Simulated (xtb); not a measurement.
CH2NO, charge +1, singlet, at a GFN2-xTB geometry of the parent state (a state made from the parent by changing its charge); GFN2-xTB in xtb.

The xtb input:
```
$ xtb mol.xyz --gfn 2 --chrg 1 --uhf 0 --json

# file mol.xyz
5

O     -0.26239492     1.20792016    -0.01400583
C     -0.41467571     0.01679901     0.00061495
N      0.43485650    -0.99377497     0.01109142
H      0.09501155    -1.93993374     0.02313653
H      1.44820656    -0.86779678     0.00758046
```

It wrote (shortened):

```
   ID    Z sym.   atoms
    1    8 O      1
    2    6 C      2
    3    7 N      3
    4    1 H      4, 5

           -------------------------------------------------
          |                Calculation Setup                |
           -------------------------------------------------

           -------------------------------------------------
          |                 G F N 2 - x T B                 |
           -------------------------------------------------

          ...................................................
          :                      SETUP                      :
          :.................................................:
          :  # basis functions                  14          :
          :  # atomic orbitals                  14          :
          :  # shells                            8          :
          :  # electrons                        16          :
          :  max. iterations                   250          :
          :  Hamiltonian                  GFN2-xTB          :
          :  restarted?                      false          :
          :  GBSA solvation                  false          :
          :  PC potential                    false          :
          :  electronic temp.          300.0000000     K    :
          :  accuracy                    1.0000000          :
          :  -> integral cutoff          0.2500000E+02      :
          :  -> integral neglect         0.1000000E-07      :
          :  -> SCF convergence          0.1000000E-05 Eh   :
          :  -> wf. convergence          0.1000000E-03 e    :
          :  Broyden damping             0.4000000          :
          :  net charge                          1          :
          :  unpaired electrons                  0          :
          ...................................................

 iter      E             dE          RMSdq      gap      omega  full diag
   1     -9.6497159 -0.964972E+01  0.643E+00    2.18       0.0  T
   2     -9.6878412 -0.381253E-01  0.417E+00    3.73       1.0  T
   3     -9.6975989 -0.975770E-02  0.220E+00    3.04       1.0  T
   4     -9.6979862 -0.387367E-03  0.403E-01    3.21       1.0  T
   5     -9.6985539 -0.567669E-03  0.117E-01    3.21       1.0  T
   6     -9.6985731 -0.191850E-04  0.802E-02    3.26       1.0  T
   7     -9.6985921 -0.189845E-04  0.279E-02    3.23       1.6  T
   8     -9.6985947 -0.262122E-05  0.464E-03    3.24       9.6  T
   9     -9.6985947 -0.540152E-07  0.201E-03    3.24      22.3  T
  10     -9.6985948 -0.870224E-08  0.265E-04    3.24     168.9  T
  11     -9.6985948 -0.178904E-09  0.658E-05    3.24     680.1  T

   *** convergence criteria satisfied after 11 iterations ***

         :::::::::::::::::::::::::::::::::::::::::::::::::::::
         ::                     SUMMARY                     ::
         :::::::::::::::::::::::::::::::::::::::::::::::::::::
         :: total energy              -9.593285866719 Eh    ::
         :: gradient norm              0.227099990411 Eh/a0 ::
         :: HOMO-LUMO gap              3.242257114819 eV    ::
         ::.................................................::
         :: SCC energy                -9.698594748512 Eh    ::
         :: -> isotropic ES            0.156040890659 Eh    ::
         :: -> anisotropic ES         -0.014786700716 Eh    ::
         :: -> anisotropic XC          0.004861016659 Eh    ::
         :: -> dispersion             -0.000979582726 Eh    ::
         :: repulsion energy           0.105308881793 Eh    ::
         :: add. restraining           0.000000000000 Eh    ::
         :: total charge               1.000000000000 e     ::
         :::::::::::::::::::::::::::::::::::::::::::::::::::::

           -------------------------------------------------
          |                Property Printout                |
           -------------------------------------------------

    * Orbital Energies and Occupations

         #    Occupation            Energy/Eh            Energy/eV
      -------------------------------------------------------------
         1        2.0000           -1.0512486             -28.6059
         2        2.0000           -0.9840662             -26.7778
         3        2.0000           -0.8978835             -24.4327
         4        2.0000           -0.8845946             -24.0710
         5        2.0000           -0.8823826             -24.0109
         6        2.0000           -0.8561671             -23.2975
         7        2.0000           -0.8063716             -21.9425
         8        2.0000           -0.7539476             -20.5160 (HOMO)
         9                         -0.6347969             -17.2737 (LUMO)
        10                         -0.5408573             -14.7175
        11                         -0.2571798              -6.9982
        12                         -0.0720521              -1.9606
        13                          0.0367674               1.0005
        14                          0.3528669               9.6020
      -------------------------------------------------------------
                  HL-Gap            0.1191508 Eh            3.2423 eV
             Fermi-level           -0.6943723 Eh          -18.8948 eV

     #   Z          covCN         q      C6AA      α(0)
     1   8 O        0.856     0.041    14.575     5.119
     2   6 C        1.766     0.395    22.690     7.702
     3   7 N        2.631    -0.103    23.275     7.165
     4   1 H        0.860     0.315     0.670     1.282
     5   1 H        0.860     0.352     0.578     1.190

 Mol. C6AA /au·bohr⁶  :        223.181199
 Mol. C8AA /au·bohr⁸  :       4999.573579
 Mol. α(0) /au        :         22.457747

Wiberg/Mayer (AO) data.
largest (>0.10) Wiberg bond orders for each atom

 ---------------------------------------------------------------------------
     #   Z sym  total        # sym  WBO       # sym  WBO       # sym  WBO
 ---------------------------------------------------------------------------
     1   8 O    2.616 --     2 C    2.304     3 N    0.252
     2   6 C    3.910 --     1 O    2.304     3 N    1.576
     3   7 N    3.512 --     2 C    1.576     4 H    0.872     5 H    0.813
                             1 O    0.252
     4   1 H    0.901 --     3 N    0.872
     5   1 H    0.876 --     3 N    0.813
 ---------------------------------------------------------------------------

Topologies differ in total number of bonds
Writing topology from bond orders to xtbtopo.mol

molecular dipole:
                 x           y           z       tot (Debye)
 q only:        0.605      -1.433       0.016
   full:        0.440      -1.623       0.019       4.274
molecular quadrupole (traceless):
                xx          xy          yy          xz          yz          zz
 q only:        0.312      -2.525       3.618       0.022      -0.086      -3.930
  q+dip:        1.425      -2.044       3.420       0.012      -0.095      -4.845
   full:        1.754      -1.807       2.376       0.010      -0.075      -4.130

           -------------------------------------------------
          | TOTAL ENERGY               -9.593285866719 Eh   |
          | GRADIENT NORM               0.227099990411 Eh/α |
          | HOMO-LUMO GAP               3.242257114819 eV   |
           -------------------------------------------------

normal termination of xtb
```
